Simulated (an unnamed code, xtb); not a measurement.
**Two isomers of C3H6N2**

Structure a is `[H]/N=C/C=N/C`, a singlet and structure b is `C1=NNCC1`, a singlet. Both are isolated molecules in the gas phase, relaxed with PBE-D3(BJ)/def2-SVP; the shapes shown needn't be the lowest conformers.

a (Å):

```xyz
11

C    -0.7756   -0.8894    2.1609
C    -1.7835   -0.3897    0.1073
C    -1.7942    0.2024   -1.2417
N    -0.7416   -0.2959    0.8492
N    -2.8425    0.1045   -1.9794
H     0.0531   -1.6248    2.2512
H    -0.5638   -0.1071    2.9219
H    -1.7372   -1.3955    2.4219
H    -2.7268   -0.9075    0.4147
H    -0.8421    0.7118   -1.5230
H    -2.6774    0.5729   -2.8877
```

b (Å):

```xyz
11

C    -0.6444   -1.1838    0.9743
C    -2.1532    0.1410   -0.2228
C    -0.6433   -0.1593   -0.1440
N    -1.7478   -1.1897    1.6534
N    -2.5914   -0.2327    1.1368
H     0.2034   -1.8128    1.2821
H    -3.5743   -0.4907    1.2587
H    -2.6386   -0.4984   -1.0008
H    -2.3889    1.1998   -0.4466
H    -0.2107   -0.5221   -1.0970
H    -0.0602    0.7412    0.1609
```

Runs give these differences E(b) − E(a): GFN2-xTB −17.5 kcal/mol; HF/STO-3G −32.7 kcal/mol (at GFN2-xTB geometries); r2SCAN-D4/def2-SVP −1.1 kcal/mol (at GFN2-xTB geometries).

Task: Estimate E(b) − E(a) at the level CCSD(T)/def2-SVP + ΔMP2/def2-TZVPP.

Result: Calculated at CCSD(T)/def2-SVP + ΔMP2/def2-TZVPP: E(b) − E(a) = +2.8 kcal/mol, so structure a lies lower.

How the difference moves with the method:

```
                             level             geometry  E(b) − E(a) (kcal/mol)  departure from the last row (kcal/mol)  job, with rough time for the two
                          GFN2-xTB             GFN2-xTB                     −17.5                                   −20.3                      optimisation
                         HF/STO-3G             GFN2-xTB                     −32.7                                   −35.5              single point, 0.44 s
                r2SCAN-D4/def2-SVP             GFN2-xTB                      −1.1                                    −4.0               single point, 2.7 s
               PBE-D3(BJ)/def2-SVP  PBE-D3(BJ)/def2-SVP                      −2.2                                    −5.0                optimisation, 19 s
                       HF/def2-SVP  PBE-D3(BJ)/def2-SVP                      +6.4                                    +3.6           part of the CCSD(T) run
                      MP2/def2-SVP  PBE-D3(BJ)/def2-SVP                      +1.8                                    −1.0           part of the CCSD(T) run
                  CCSD(T)/def2-SVP  PBE-D3(BJ)/def2-SVP                      +3.6                                    +0.7                      single point
CCSD(T)/def2-SVP + ΔMP2/def2-TZVPP  PBE-D3(BJ)/def2-SVP                      +2.8                                                        single point, 30 s
```

As drawn, b has 1 N–N, 1 C–C in place of 1 C=N. Structure a has no ring, b a 5-membered ring.

GFN2-xTB, HF/STO-3G, r2SCAN-D4/def2-SVP, PBE-D3(BJ)/def2-SVP put the two in the other order. The largest departure from CCSD(T)/def2-SVP + ΔMP2/def2-TZVPP is that of HF/STO-3G, 35.5 kcal/mol. The last row adds to CCSD(T) the change of the MP2 difference between the two basis sets, here −0.7 kcal/mol.

With harmonic frequencies from PBE-D3(BJ)/def2-SVP (ideal gas, rigid rotor, one conformer each, 298.15 K, 1 atm): the zero-point term adds +2.0 kcal/mol; ΔH is +4.0 and ΔG +5.8 kcal/mol.

The correlated steps freeze 5 core orbitals. Mirror images aren't counted in ΔG. Codes used: unnamed code, xtb 6.7.1; the last row on 2 threads of Intel(R) Xeon(R) Processor @ 2.70GHz on a shared host.

Wall time of the runs with 11 atoms in the input: unnamed code (12 runs), 0.2 to 75 s each. They ran on 2 threads of Intel Xeon at 2.7 GHz. The times give a sense of scale. The machines were shared, so the times are rough. The unnamed code was a development build.
